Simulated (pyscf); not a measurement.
H₃C–B(CH₃)–CH₃ + H atom (H•) -> •H₂C–B(CH₃)–CH₃ + hydrogen (H₂) (hydrogen abstraction; doublet surface; C–H broken, H–H formed). Single points on ωB97X-D3(BJ)/def2-SVP structures (PySCF, gas phase). Rate constants from transition-state theory, ωB97M-D3(BJ)/def2-TZVP energies (ideal gas, 1 atm, RRHO with modes under 100 cm⁻¹ raised to 100, one conformer, R ln 2 for chiral ones without a mode under 150 cm⁻¹; no tunnelling; symmetry number 1 for B(CH₃)₃ and the saddle, so k has no factor for the nine equivalent H atoms; the B(CH₃)₃ structure keeps one imaginary mode of 29 cm⁻¹), k in cm³ molecule⁻¹ s⁻¹.

| T (K) | 1000/T | log10 k |
|---|---|---|
| 298 | 3.354 | -15.91 |
| 600 | 1.667 | ? |
| 900 | 1.111 | -12.35 |
| 1200 | 0.833 | -11.78 |

### Question
Fit an Arrhenius line to the three values, give the activation energy, and predict k at 600 K.

### Answer
Least squares gives log10 k = -10.49 − 1.62 × 1000/T, so Ea = 1.62 × ln 10 × 1.987 = 7.4 kcal/mol, against an electronic barrier of 8.0. At 600 K the line gives -13.19; the computed value is -13.33 (ΔG‡ = 20.1 kcal/mol), a factor 1.4 under the line, since the plot is curved. This is the saddle that the search found; another between the same sides may lie lower. The angle at the transferred H is 172°.
